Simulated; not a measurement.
Nudged elastic band run: BH₆N

Input:

```yaml
crystal:
  periodic: [false, false, false]
  atoms:
    - { symbol: B, position_ang: [-0.206942, -0.790517, -0.163715] }
    - { symbol: H, position_ang: [0.402959, -1.083174, -1.184174] }
    - { symbol: H, position_ang: [-1.422034, -0.785831, -0.313615] }
    - { symbol: H, position_ang: [0.155001, -1.432022, 0.814248] }
    - { symbol: H, position_ang: [1.204962, 0.856885, 0.29866] }
    - { symbol: "N", position_ang: [0.199055, 0.760448, 0.15749] }
    - { symbol: H, position_ang: [-0.066996, 1.377894, -0.610009] }
    - { symbol: H, position_ang: [-0.266102, 1.096316, 1.001213] }
basis:
  gaussian: { orbitals: def2-SVP }
hamiltonian:
  xc: pbe0
  dispersion: d4
neb:
  order_check: false
  images: 7
  f_tol: 0.03
  max_iterations: 60
  final_atoms:
    - { symbol: B, position_ang: [-1.04754917, -0.67335502, 0.52304922] }
    - { symbol: H, position_ang: [2.52198496, 0.24954044, -1.5508846] }
    - { symbol: H, position_ang: [-1.88563675, -0.99797148, -0.28646456] }
    - { symbol: H, position_ang: [-0.75183382, -1.38424074, 1.45601255] }
    - { symbol: H, position_ang: [1.8728439, 0.17297526, -1.15967972] }
    - { symbol: "N", position_ang: [-0.40347217, 0.5490442, 0.37500318] }
    - { symbol: H, position_ang: [-0.60698172, 1.19670602, -0.37580749] }
    - { symbol: H, position_ang: [0.30054777, 0.88730032, 1.01886942] }
  initial_path:
    images:
      - { positions_ang: [[-0.206942, -0.790517, -0.163715], [0.402959, -1.083174, -1.184174], [-1.422034, -0.785831, -0.313615], [0.155001, -1.432022, 0.814248], [1.204962, 0.856885, 0.29866], [0.199055, 0.760448, 0.15749], [-0.066996, 1.377894, -0.610009], [-0.266102, 1.096316, 1.001213]] }
      - { positions_ang: [[-0.22677527, -0.78018447, -0.12868419], [0.54844414, -1.02911604, -1.0970674], [-1.36808313, -0.80961006, -0.41738154], [0.07570096, -1.40788367, 0.85492509], [1.11002597, 0.65314643, 0.10140353], [0.18491603, 0.81802166, 0.16253203], [-0.19172719, 1.42887705, -0.51431621], [-0.13259851, 1.1267481, 1.03868669]] }
      - { positions_ang: [[-0.24660854, -0.76985194, -0.09365338], [0.69392928, -0.97505807, -1.0099608], [-1.31413226, -0.83338912, -0.52114809], [-0.00359908, -1.38374534, 0.89560218], [1.01508994, 0.44940786, -0.09585294], [0.17077705, 0.87559532, 0.16757406], [-0.31645838, 1.4798601, -0.41862343], [0.00090498, 1.15718019, 1.07616039]] }
      - { positions_ang: [[-0.26644181, -0.75951941, -0.05862256], [0.83941442, -0.92100011, -0.92285419], [-1.26018138, -0.85716818, -0.62491463], [-0.08289912, -1.359607, 0.93627927], [0.92015392, 0.24566929, -0.29310941], [0.15663808, 0.93316898, 0.17261609], [-0.44118957, 1.53084315, -0.32293064], [0.13440847, 1.18761229, 1.11363408]] }
      - { positions_ang: [[-0.28627508, -0.74918687, -0.02359175], [0.98489956, -0.86694214, -0.83574759], [-1.20623051, -0.88094724, -0.72868118], [-0.16219916, -1.33546867, 0.97695636], [0.82521789, 0.04193071, -0.49036587], [0.1424991, 0.99074264, 0.17765812], [-0.56592076, 1.5818262, -0.22723786], [0.26791197, 1.21804438, 1.15110777]] }
      - { positions_ang: [[-0.4765936, -0.73022891, 0.11306849], [1.36917091, -0.5878215, -1.01453184], [-1.37608207, -0.9102033, -0.61812702], [-0.30960783, -1.34766169, 1.09672041], [1.08712439, 0.07469185, -0.65769434], [0.00600629, 0.88031803, 0.22699438], [-0.576186, 1.48554615, -0.26438027], [0.27607092, 1.13535837, 1.11804818]] }
      - { positions_ang: [[-0.66691212, -0.71127095, 0.24972873], [1.75344226, -0.30870085, -1.1933161], [-1.54593363, -0.93945936, -0.50757287], [-0.45701649, -1.35985471, 1.21648446], [1.34903089, 0.10745299, -0.8250228], [-0.13048653, 0.76989342, 0.27633065], [-0.58645124, 1.38926611, -0.30152267], [0.28422987, 1.05267235, 1.0849886]] }
      - { positions_ang: [[-0.85723065, -0.69231299, 0.38638897], [2.13771361, -0.0295802, -1.37210035], [-1.71578519, -0.96871542, -0.39701871], [-0.60442516, -1.37204772, 1.3362485], [1.61093739, 0.14021413, -0.99235126], [-0.26697935, 0.65946881, 0.32566691], [-0.59671648, 1.29298606, -0.33866508], [0.29238882, 0.96998633, 1.05192901]] }
      - { positions_ang: [[-1.04754917, -0.67335502, 0.52304922], [2.52198496, 0.24954044, -1.5508846], [-1.88563675, -0.99797148, -0.28646456], [-0.75183382, -1.38424074, 1.45601255], [1.8728439, 0.17297526, -1.15967972], [-0.40347217, 0.5490442, 0.37500318], [-0.60698172, 1.19670602, -0.37580749], [0.30054777, 0.88730032, 1.01886942]] }
```

Run as:

```bash
$ dft run input.yaml --threads 1 --pin off --max-ram 2048MiB --backend cpu --events-out ev --progress --plain --runs-dir out
```

Output, in part (warnings, iteration lines, the closing report on the highest movable image, with atoms numbered from 0):

```
NEB end point (image 0): max|allowed force component| = 1.281e-2 eV/Å (the criterion of neb.relax_end_points is 1.000e-2)
NEB end point (image 8): max|allowed force component| = 1.808e-2 eV/Å (the criterion of neb.relax_end_points is 1.000e-2)
NEB iter   1: max|band force component| = 7.372e0 eV/Å  barrier→ = 2.5642 eV  barrier← = 2.3930 eV  Δτ_max = 0.2000 Å  (188 SCF iters)
NEB iter   2: max|band force component| = 3.628e0 eV/Å  barrier→ = 2.1145 eV  barrier← = 1.9433 eV  Δτ_max = 0.2000 Å  (172 SCF iters)
NEB iter   3: max|band force component| = 1.143e1 eV/Å  barrier→ = 1.4575 eV  barrier← = 1.2864 eV  Δτ_max = 0.1008 Å  (171 SCF iters)
NEB iter   4: max|band force component| = 1.564e0 eV/Å  barrier→ = 1.3084 eV  barrier← = 1.1372 eV  Δτ_max = 0.2000 Å  (156 SCF iters)
NEB iter   5: max|band force component| = 2.965e0 eV/Å  barrier→ = 1.7919 eV  barrier← = 1.6207 eV  Δτ_max = 0.0686 Å  (160 SCF iters)
NEB iter   6: max|band force component| = 8.669e-1 eV/Å  barrier→ = 1.6664 eV  barrier← = 1.4953 eV  Δτ_max = 0.0654 Å  (151 SCF iters)
NEB iter   7: max|band force component| = 2.213e-1 eV/Å  barrier→ = 1.6186 eV  barrier← = 1.4474 eV  CI = image 3  Δτ_max = 0.0447 Å  (143 SCF iters)
NEB iter   8: max|band force component| = 4.437e-1 eV/Å  barrier→ = 1.6112 eV  barrier← = 1.4400 eV  CI = image 3  Δτ_max = 0.0224 Å  (138 SCF iters)
NEB iter   9: max|band force component| = 6.974e-2 eV/Å  barrier→ = 1.6108 eV  barrier← = 1.4397 eV  CI = image 3  Δτ_max = 0.0112 Å  (134 SCF iters)
NEB iter  10: max|band force component| = 2.086e-2 eV/Å  barrier→ = 1.6106 eV  barrier← = 1.4395 eV  CI = image 3  Δτ_max = 0.0000 Å  (276 SCF iters)
Total energy: -2258.10890942 eV, -82.9839718201 hartree
Atom 0 at    -0.249664    -0.613564    -0.015629 Å, force     0.000911     0.002083    -0.005355 eV/Å
Atom 1 at     0.860767    -0.920689    -0.773714 Å, force     0.004914     0.003166    -0.001607 eV/Å
Atom 2 at    -1.154391    -0.847997    -0.785938 Å, force    -0.000335     0.000134     0.000062 eV/Å
Atom 3 at    -0.099931    -1.323578     0.954242 Å, force     0.001401     0.002244    -0.001114 eV/Å
Atom 4 at     0.865326     0.036814    -0.518173 Å, force    -0.016699    -0.009201     0.003350 eV/Å
Atom 5 at     0.048989     0.906677     0.216292 Å, force     0.019581     0.003968     0.006944 eV/Å
Atom 6 at    -0.565528     1.573384    -0.234195 Å, force    -0.005896    -0.003772    -0.005820 eV/Å
Atom 7 at     0.294335     1.188953     1.157213 Å, force    -0.003877     0.001378     0.003540 eV/Å
Dipole moment:     0.124128     0.437320     0.044978 e Å
```

It converged. Neighbouring images differ by up to 1.2 eV, so the band resolves the path poorly. A vibrational analysis at the climbing image gives one clearly imaginary mode, 1290i cm⁻¹: a first-order saddle point. The orbitals stay closed-shell, which can raise the energy where a bond breaks towards radicals; this wasn't checked here.

Final band (atoms are numbered from 1 in the order of the input):

```
image  path coordinate (Å)  energy (kJ/mol)  B1–H2 (Å)  H5–N6 (Å)  H2–H5 (Å)
    0                 0.00              0.0       1.22       1.02       2.57
    1                 0.74              6.2       1.22       1.02       2.37
    2                 1.48             36.2       1.24       1.02       1.81
    3                 2.23            155.4       1.38       1.40       0.99
    4                 2.98             59.2       2.04       2.14       0.77
    5                 3.73             24.0       2.76       2.66       0.76
    6                 4.48             18.5       3.46       2.89       0.76
    7                 5.24             17.1       3.88       2.83       0.76
    8                 5.99             16.5       4.23       2.77       0.76
```

Run time: 69 s on 1 thread of Arm Neoverse V2, with other jobs on the host, peak memory 0.1 GiB.
